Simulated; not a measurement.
A nudged elastic band was laid between two geometries of AlH5NS (8 atoms, charge 1, multiplicity 1).

These are results of RKS B3LYP-D4/def2-mTZVP, not measurements.

```json
{
  "movable images": "7",
  "climbing image": "yes",
  "spring": "5.0 eV/Å²",
  "optimiser": "quadratic models (default)",
  "start path": "IDPP",
  "force threshold": "0.05 eV/Å",
  "iteration limit": "60",
  "end points": "relaxed"
}
```

Image 0:

```xyz
8
Properties=species:S:1:pos:R:3
N -0.636 1.060 -0.306
Al 0.655 -0.454 -0.170
S -0.061 -1.721 1.406
H -1.357 0.903 -1.018
H -0.186 1.942 -0.566
H -1.145 1.242 0.564
H 1.801 -0.329 -1.213
H 0.929 -2.643 1.303
```

Image 8:

```xyz
8
Properties=species:S:1:pos:R:3
N -0.513 0.925 -0.146
Al 0.971 -0.415 -0.243
S 0.509 -2.296 0.685
H -1.359 0.635 -0.646
H -0.239 1.823 -0.557
H -0.818 1.135 0.809
H 2.197 0.179 -0.989
H -0.749 -1.985 1.089
```

Task: What changes between the two ends?

Result: No bond is made or broken. The dihedral H7–Al2–S3–H8 goes from 0 to -180°.

Task: What energy profile does the band end with?

Result: It converged. The highest image is number 4 of 0 to 8, 0.275 eV above the first end and 0.163 eV above the last; the last end lies 0.113 eV above the first. A vibrational analysis at the climbing image gives one clearly imaginary mode, 279i cm⁻¹: a first-order saddle point.

```
image  path coordinate (Å)  energy (eV)  dihedral H7–Al2–S3–H8 (°)
    0                 0.00        0.000                          0
    1                 0.45        0.012                        -10
    2                 0.90        0.103                        -38
    3                 1.35        0.222                        -70
    4                 1.80        0.275                       -100
    5                 2.14        0.247                       -122
    6                 2.49        0.187                       -144
    7                 2.84        0.132                       -163
    8                 3.18        0.113                       -180
```

Task: What is the geometry of the highest image?

Result: 
```xyz
8
Properties=species:S:1:pos:R:3
N -0.744 0.753 -0.492
Al 0.962 -0.105 0.122
S 0.629 -1.380 1.841
H -1.292 0.162 -1.125
H -0.594 1.631 -0.998
H -1.374 0.963 0.288
H 2.129 0.448 -0.744
H 0.284 -2.472 1.108
```

Task: What are the harmonic wavenumbers there?

Result: 278i, 24, 153, 358, 461, 524, 586, 629, 743, 800, 1444, 1697, 1703, 2063, 2601, 3402, 3475, 3488 cm⁻¹.

The band took 5 iterations and about 90 core-seconds.

Run time: 94 s on 1 thread of Arm Neoverse V2, with other jobs on the host, peak memory 0.14 GiB.
